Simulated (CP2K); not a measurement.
# PBE/DZVP-MOLOPT-SR-GTH (core potential) run of SiHCl (SMILES [SiH]Cl)

What is the energy change on altering one bond length of SiHCl at PBE/DZVP-MOLOPT-SR-GTH (core potential)? 

Program for the calculation: CP2K 2026.2.

## Step 1: The system as given

SiHCl: 3 atoms, total charge 0, spin state singlet. As SMILES, `[SiH]Cl`. The shape is that of a PBE0-D4/def2-TZVP optimisation.

Bond lengths: Si1–Cl2 2.077 Å, Si1–H3 1.529 Å. Angles: Cl2–Si1–H3 94.7°.

## Step 2: The energy at PBE/DZVP-MOLOPT-SR-GTH (core potential)

File molecule.inp:

```
&GLOBAL
   PROJECT molecule
   RUN_TYPE ENERGY
   PRINT_LEVEL MEDIUM
&END

&FORCE_EVAL
   METHOD QS
   &DFT
      BASIS_SET_FILE_NAME BASIS_MOLOPT
      POTENTIAL_FILE_NAME GTH_POTENTIALS
      &QS
         METHOD GPW
         EPS_DEFAULT 1.0E-10
      &END
      &MGRID
         CUTOFF 400
         REL_CUTOFF 50
         NGRIDS 4
      &END
      &POISSON
         PERIODIC NONE
         POISSON_SOLVER MULTIPOLE
      &END
      &SCF
         SCF_GUESS ATOMIC
         EPS_SCF 1.0E-06
         MAX_SCF 40
         &OT
            MINIMIZER DIIS
            PRECONDITIONER FULL_SINGLE_INVERSE
         &END
         &OUTER_SCF
            EPS_SCF 1.0E-06
            MAX_SCF 10
         &END
      &END
      &XC
         &XC_FUNCTIONAL PBE
         &END
      &END
      &PRINT
         &MOMENTS
            PERIODIC F
            REFERENCE COM
            MAX_MOMENT 1
         &END
         &MO_CUBES
            NLUMO 3
            NHOMO -1
            WRITE_CUBE F
         &END
         &HIRSHFELD OFF
         &END
      &END
   &END
   &SUBSYS
      &CELL
         ABC 9 8.5 8.2
         PERIODIC NONE
      &END
      &COORD
         UNIT bohr
         Si    -1.0361368     1.0789769    -0.4420258
         Cl     2.4101945     0.6667332     1.3912731
         H     -1.3740766    -1.7457101    -0.9492472
      &END
      &TOPOLOGY
         &CENTER_COORDINATES
         &END
      &END
      &KIND Si
         BASIS_SET DZVP-MOLOPT-SR-GTH-q4
         POTENTIAL GTH-PBE-q4
      &END
      &KIND Cl
         BASIS_SET DZVP-MOLOPT-SR-GTH-q7
         POTENTIAL GTH-PBE-q7
      &END
      &KIND H
         BASIS_SET DZVP-MOLOPT-SR-GTH-q1
         POTENTIAL GTH-PBE-q1
      &END
   &END
&END
```

Started as:

```sh
OMP_NUM_THREADS=1 cp2k.psmp -i molecule.inp -o molecule.out
```

Standard output:

```text
CP2K| version string:                                       CP2K version 2026.2
[...]
 GLOBAL| Method name                                                        CP2K
[...]
 GLOBAL| Run type                                                         ENERGY
[...]
 DFT| Spin restricted Kohn-Sham (RKS) calculation                            RKS
 DFT| Multiplicity                                                             1
[...]
 DFT| Charge                                                                   0
[...]
 FUNCTIONAL| PBE:
 QS| Method:                                                                 GPW
[...]
 QS| Density cutoff [a.u.]:                                                200.0
[...]
 QS| Relative density cutoff [a.u.]:                                        25.0
[...]
                             - Atoms:                                          3
[...]
                             - Spherical basis functions:                     31
[...]
 Number of electrons:                                                         12
[...]
     1 OT DIIS     0.80E-01    0.7     0.30486014       -18.5399143405 -1.85E+01
[...]
    26 OT DIIS     0.80E-01    0.7     0.00000097       -19.4586824371 -4.14E-11
  *** SCF run converged in    26 steps ***
[...]
  Overlap energy of the core charge distribution:               0.00000000359044
  Self energy of the core charge distribution:                -45.38223418437634
  Core Hamiltonian energy:                                     10.38105981078808
  Hartree energy:                                              19.93040773173439
  Exchange-correlation energy:                                 -4.38791579882367
  Total energy:                                               -19.45868243708709
[...]
                     Mulliken Population Analysis
 #  Atom  Element  Kind  Atomic population                           Net charge
       1     Si       1          3.925952                              0.074048
       2     Cl       2          7.130051                             -0.130051
       3     H        3          0.943998                              0.056002
 # Total charge                             12.000000                  0.000000
[...]
  Dipole moment [Debye]
    X= -0.8036967E+00 Y= -0.1439233E+00 Z= -0.4615950E+00  Total=      0.9379298
[...]
 HOMO - LUMO gap [eV] :    2.053594
 ENERGY| Total FORCE_EVAL ( QS ) energy [hartree]            -19.458682437087095
[...]
```

Run time: 20 s. Hardware: 1 thread of Arm Neoverse V2, shared host; peak memory 0.58 GiB.

## Step 3: The distorted shape at the same level

File molecule.xyz:

```xyz
3

Si    -1.095375     0.636410    -0.524930
Cl     1.275420     0.352820     0.736230
H     -1.274205    -0.858350    -0.793340
```

File job.inp:

```
&GLOBAL
  PROJECT job
  RUN_TYPE ENERGY
  PRINT_LEVEL MEDIUM
&END GLOBAL

&FORCE_EVAL
  METHOD QUICKSTEP
  &DFT
    BASIS_SET_FILE_NAME BASIS_MOLOPT
    POTENTIAL_FILE_NAME GTH_POTENTIALS
    &QS
      METHOD GPW
      EPS_DEFAULT 1.0E-10
    &END QS
    &MGRID
      CUTOFF 400
      REL_CUTOFF 50
      NGRIDS 4
    &END MGRID
    &POISSON
      PERIODIC NONE
      POISSON_SOLVER MULTIPOLE
    &END POISSON
    &SCF
      SCF_GUESS ATOMIC
      EPS_SCF 1.0E-06
      MAX_SCF 30
      &OT
        MINIMIZER CG
        PRECONDITIONER FULL_SINGLE_INVERSE
      &END OT
      &OUTER_SCF
        EPS_SCF 1.0E-06
        MAX_SCF 8
      &END OUTER_SCF
    &END SCF
    &XC
      &XC_FUNCTIONAL PBE
      &END XC_FUNCTIONAL
    &END XC
    &PRINT
      &MOMENTS
        PERIODIC F
        REFERENCE COM
        MAX_MOMENT 1
      &END MOMENTS
      &MO_CUBES
        NLUMO 5
        NHOMO -1
        WRITE_CUBE F
      &END MO_CUBES
      &HIRSHFELD OFF
      &END HIRSHFELD
    &END PRINT
  &END DFT
  &SUBSYS
    &CELL
      ABC 9.5 8.5 8.5
      PERIODIC NONE
    &END CELL
    &TOPOLOGY
      COORD_FILE_NAME molecule.xyz
      COORD_FILE_FORMAT XYZ
      &CENTER_COORDINATES
      &END CENTER_COORDINATES
    &END TOPOLOGY
    &KIND Si
      BASIS_SET DZVP-MOLOPT-SR-GTH-q4
      POTENTIAL GTH-PBE-q4
    &END KIND
    &KIND Cl
      BASIS_SET DZVP-MOLOPT-SR-GTH-q7
      POTENTIAL GTH-PBE-q7
    &END KIND
    &KIND H
      BASIS_SET DZVP-MOLOPT-SR-GTH-q1
      POTENTIAL GTH-PBE-q1
    &END KIND
  &END SUBSYS
&END FORCE_EVAL
```

Started as:

```sh
OMP_NUM_THREADS=1 cp2k.psmp -i job.inp > job.out 2>&1
```

Standard output:

```text
CP2K| version string:                                       CP2K version 2026.2
[...]
 GLOBAL| Method name                                                        CP2K
[...]
 GLOBAL| Run type                                                         ENERGY
[...]
 DFT| Spin restricted Kohn-Sham (RKS) calculation                            RKS
 DFT| Multiplicity                                                             1
[...]
 DFT| Charge                                                                   0
[...]
 FUNCTIONAL| PBE:
 QS| Method:                                                                 GPW
[...]
 QS| Density cutoff [a.u.]:                                                200.0
[...]
 QS| Relative density cutoff [a.u.]:                                        25.0
[...]
                             - Atoms:                                          3
[...]
                             - Spherical basis functions:                     31
[...]
 Number of electrons:                                                         12
[...]
     1 OT CG       0.80E-01    0.8     0.30930037       -18.6663574929 -1.87E+01
[...]
    27 OT CG       0.14E+00    0.8     0.00000093       -19.4159461143 -4.68E-11
  *** SCF run converged in    27 steps ***
[...]
  Overlap energy of the core charge distribution:               0.00000000311119
  Self energy of the core charge distribution:                -45.38223418437634
  Core Hamiltonian energy:                                     10.13481203329116
  Hartree energy:                                              20.12530349754620
  Exchange-correlation energy:                                 -4.29382746389757
  Total energy:                                               -19.41594611432536
[...]
                     Mulliken Population Analysis
 #  Atom  Element  Kind  Atomic population                           Net charge
       1     Si       1          3.719130                              0.280870
       2     Cl       2          7.337011                             -0.337011
       3     H        3          0.943860                              0.056140
 # Total charge                             12.000000                 -0.000000
[...]
  Dipole moment [Debye]
    X= -0.3520239E+01 Y=  0.1385948E+00 Z= -0.1916721E+01  Total=      4.0106244
[...]
 HOMO - LUMO gap [eV] :    1.687285
 ENERGY| Total FORCE_EVAL ( QS ) energy [hartree]            -19.415946114325362
[...]
```

It took 36 s on 1 thread of Arm Neoverse V2, shared host; peak memory 0.61 GiB.

## Step 4: Results

At PBE/DZVP-MOLOPT-SR-GTH (core potential):

```
                                                           quantity         value
                                          first shape: total energy  -19.45868 Eh
                                         first shape: dipole moment        0.94 D
                                           first shape: HOMO energy      -5.60 eV
                                           first shape: LUMO energy      -3.55 eV
                                         first shape: HOMO–LUMO gap       2.05 eV
                                      distorted shape: total energy  -19.41595 Eh
                                     distorted shape: dipole moment        4.01 D
                                       distorted shape: HOMO energy      -6.27 eV
                                       distorted shape: LUMO energy      -4.58 eV
                                     distorted shape: HOMO–LUMO gap       1.69 eV
energy change with the Si1–Cl2 bond stretched from 2.077 to 2.700 Å      1.163 eV
```

**Reading.** With the Si1–Cl2 bond stretched from 2.077 to 2.700 Å the energy rises by 1.16 eV (112 kJ/mol). The first shape isn't relaxed at this level, so the change isn't measured from a minimum.
